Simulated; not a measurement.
# Molecular dynamics of H₄OSi

The input (input.yaml):

```yaml
crystal:
  periodic: [false, false, false]
  atoms:
    - { symbol: Si, position_ang: [-0.5968, 0.4949, -0.528] }
    - { symbol: H, position_ang: [0.9262, 0.1626, -0.6208] }
    - { symbol: O, position_ang: [1.155, -0.2873, 0.5641] }
    - { symbol: H, position_ang: [-1.5512, -0.6192, -0.4333] }
    - { symbol: H, position_ang: [-1.1602, 1.489, 0.3856] }
    - { symbol: H, position_ang: [1.227, -1.24, 0.6326] }
magnetization:
  spin_polarized: true
basis:
  gaussian: { orbitals: def2-SVP }
hamiltonian:
  xc: hf
md:
  timestep: 0.5
  n_steps: 150
  ensemble: nve
  temperature: 300.0
  initial_velocities: maxwell_boltzmann
  seed: 68493
```

Run as:

```bash
$ dft run input.yaml --threads 1 --pin off --max-ram 2048MiB --backend cpu --events-out ev --progress --plain --runs-dir out
```

It starts from a rough guess of a transition structure, not a stationary point.

Output, in part (one step line in 6, the closing report, with atoms numbered from 0):

```
md step     0: t =     0.00 fs  T =   300.0 K  F+E_penalty+E_count = -9954.86172719 eV  E_kin = 0.155112 eV  conserved = -9954.70661520 eV  (122 SCF iters)
md step     6: t =     3.00 fs  T =   302.2 K  F+E_penalty+E_count = -9954.86198961 eV  E_kin = 0.156247 eV  conserved = -9954.70574294 eV  (34 SCF iters)
md step    12: t =     6.00 fs  T =  1525.3 K  F+E_penalty+E_count = -9955.49410241 eV  E_kin = 0.788619 eV  conserved = -9954.70548328 eV  (71 SCF iters)
md step    18: t =     9.00 fs  T =  1952.7 K  F+E_penalty+E_count = -9955.70307701 eV  E_kin = 1.009613 eV  conserved = -9954.69346369 eV  (31 SCF iters)
md step    24: t =    12.00 fs  T =  2548.5 K  F+E_penalty+E_count = -9956.02563343 eV  E_kin = 1.317663 eV  conserved = -9954.70797071 eV  (31 SCF iters)
md step    30: t =    15.00 fs  T =  2954.8 K  F+E_penalty+E_count = -9956.23515316 eV  E_kin = 1.527727 eV  conserved = -9954.70742627 eV  (32 SCF iters)
md step    36: t =    18.00 fs  T =  3221.0 K  F+E_penalty+E_count = -9956.35723460 eV  E_kin = 1.665378 eV  conserved = -9954.69185661 eV  (28 SCF iters)
md step    42: t =    21.00 fs  T =  2568.9 K  F+E_penalty+E_count = -9956.03532274 eV  E_kin = 1.328233 eV  conserved = -9954.70708976 eV  (32 SCF iters)
md step    48: t =    24.00 fs  T =  2399.6 K  F+E_penalty+E_count = -9955.94869682 eV  E_kin = 1.240702 eV  conserved = -9954.70799468 eV  (30 SCF iters)
md step    54: t =    27.00 fs  T =  2138.9 K  F+E_penalty+E_count = -9955.79676371 eV  E_kin = 1.105921 eV  conserved = -9954.69084245 eV  (32 SCF iters)
md step    60: t =    30.00 fs  T =  2431.0 K  F+E_penalty+E_count = -9955.96418290 eV  E_kin = 1.256902 eV  conserved = -9954.70728075 eV  (111 SCF iters)
md step    66: t =    33.00 fs  T =  2800.5 K  F+E_penalty+E_count = -9956.15849536 eV  E_kin = 1.447994 eV  conserved = -9954.71050135 eV  (40 SCF iters)
md step    72: t =    36.00 fs  T =  2085.6 K  F+E_penalty+E_count = -9955.77744728 eV  E_kin = 1.078346 eV  conserved = -9954.69910154 eV  (35 SCF iters)
md step    78: t =    39.00 fs  T =  1241.3 K  F+E_penalty+E_count = -9955.34575958 eV  E_kin = 0.641798 eV  conserved = -9954.70396183 eV  (32 SCF iters)
md step    84: t =    42.00 fs  T =  2177.0 K  F+E_penalty+E_count = -9955.84106123 eV  E_kin = 1.125612 eV  conserved = -9954.71544957 eV  (31 SCF iters)
md step    90: t =    45.00 fs  T =  2104.8 K  F+E_penalty+E_count = -9955.80798009 eV  E_kin = 1.088244 eV  conserved = -9954.71973610 eV  (31 SCF iters)
md step    96: t =    48.00 fs  T =  1344.7 K  F+E_penalty+E_count = -9955.39822764 eV  E_kin = 0.695267 eV  conserved = -9954.70296059 eV  (33 SCF iters)
md step   102: t =    51.00 fs  T =  2564.0 K  F+E_penalty+E_count = -9956.05310559 eV  E_kin = 1.325693 eV  conserved = -9954.72741222 eV  (38 SCF iters)
md step   108: t =    54.00 fs  T =  2464.2 K  F+E_penalty+E_count = -9956.00140368 eV  E_kin = 1.274085 eV  conserved = -9954.72731842 eV  (35 SCF iters)
md step   114: t =    57.00 fs  T =  1107.2 K  F+E_penalty+E_count = -9955.27481519 eV  E_kin = 0.572467 eV  conserved = -9954.70234865 eV  (34 SCF iters)
md step   120: t =    60.00 fs  T =  2295.1 K  F+E_penalty+E_count = -9955.90943787 eV  E_kin = 1.186680 eV  conserved = -9954.72275752 eV  (30 SCF iters)
md step   126: t =    63.00 fs  T =  2626.1 K  F+E_penalty+E_count = -9956.07385070 eV  E_kin = 1.357797 eV  conserved = -9954.71605371 eV  (31 SCF iters)
md step   132: t =    66.00 fs  T =  1846.4 K  F+E_penalty+E_count = -9955.65906148 eV  E_kin = 0.954649 eV  conserved = -9954.70441295 eV  (31 SCF iters)
md step   138: t =    69.00 fs  T =  1858.7 K  F+E_penalty+E_count = -9955.65301861 eV  E_kin = 0.961032 eV  conserved = -9954.69198637 eV  (28 SCF iters)
md step   144: t =    72.00 fs  T =  2347.0 K  F+E_penalty+E_count = -9955.92165845 eV  E_kin = 1.213491 eV  conserved = -9954.70816713 eV  (29 SCF iters)
md step   150: t =    75.00 fs  T =  2574.0 K  F+E_penalty+E_count = -9956.03972286 eV  E_kin = 1.330876 eV  conserved = -9954.70884693 eV  (57 SCF iters)
Total energy: -9956.03972286 eV, -365.8777113692 hartree
Atom 0 at    -1.030948     0.710502    -0.727969 Å, force     0.016440    -0.011788    -0.832060 eV/Å
Atom 1 at     1.113728    -0.135423     1.350058 Å, force     3.510652    -2.431446    -2.599515 eV/Å
Atom 2 at     1.851575    -0.621754     0.751547 Å, force    -3.472135     0.609578     3.081963 eV/Å
Atom 3 at    -1.766856    -0.582254    -0.413863 Å, force     0.222046     0.303245     0.429752 eV/Å
Atom 4 at    -0.709865     1.369226     0.577846 Å, force    -0.150262    -0.327510     0.373867 eV/Å
Atom 5 at     1.845029    -1.557825     1.046454 Å, force    -0.126740     1.857921    -0.454006 eV/Å
Dipole moment:    -0.224734    -0.225295     0.387284 e Å
```

The run went to its last step. The conserved energy stayed within 3.8 meV per atom of its start (net change -0.37 meV per atom), so there is no drift, though single steps change it by up to 25 meV in the whole system, a sign of fast motions only just resolved. The system heated up, since it started high on the potential surface and ran downhill. A run of 0.075 ps of so small a system gives no equilibrium averages.

The step under study would form Si1–H2, Si1–O3 and break H2–O3. These pairs go: Si1–H2 1.56 → 3.10 Å, Si1–O3 2.21 → 3.50 Å, H2–O3 1.29 → 1.07 Å. In the last frame they stand as before the step (other bonds may differ from the relaxed reactants and products). It ends as H2O + H2Si. Pairs count as bonded within 1.25 times the sum of covalent radii (0.12 Å more for H–H).

Last frame:

```xyz
6
Properties=species:S:1:pos:R:3
Si -1.031 0.711 -0.728
H 1.114 -0.135 1.350
O 1.852 -0.622 0.751
H -1.767 -0.582 -0.414
H -0.710 1.369 0.578
H 1.845 -1.558 1.046
```

Time of the run: 47 s on 1 thread of Arm Neoverse V2, on a shared host, peak memory 0.095 GiB.
